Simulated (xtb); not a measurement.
A geometry relaxed with xtb with GFN2-xTB, charge 0, multiplicity 3:

```xyz
12

C      1.8807     0.0575    -0.3969
C      0.6177    -0.2302     0.3016
C     -0.6181     0.2212    -0.4786
C     -1.8817    -0.0559     0.2234
H      2.7948    -0.4006    -0.0729
H      1.9232     0.7900    -1.1783
H      0.6061     0.2690     1.2853
H      0.5470    -1.3033     0.5185
H     -0.6140    -0.2784    -1.4612
H     -0.5413     1.2942    -0.7008
H     -2.8058     0.3342    -0.1561
H     -1.9087    -0.6976     1.0816
```

**Question.** Write the SMILES and the bond lengths and angles.

**Answer.** `[CH2]CC[CH2]`
Bond lengths (Å): C1–C2 1.472, C1–H5 1.073, C1–H6 1.072, C2–C3 1.530, C2–H7 1.103, C2–H8 1.097, C3–C4 1.472, C3–H9 1.102, C3–H10 1.098, C4–H11 1.072, C4–H12 1.072. Angles (°): C2–C1–H5 120.3, C2–C1–H6 120.9, H5–C1–H6 118.6, C1–C2–C3 113.2, C1–C2–H7 110.1, C1–C2–H8 109.9, C3–C2–H7 108.2, C3–C2–H8 109.7, H7–C2–H8 105.4, C2–C3–C4 113.3, C2–C3–H9 108.5, C2–C3–H10 109.6, C4–C3–H9 110.1, C4–C3–H10 109.9, H9–C3–H10 105.2, C3–C4–H11 120.2, C3–C4–H12 121.1, H11–C4–H12 118.6.
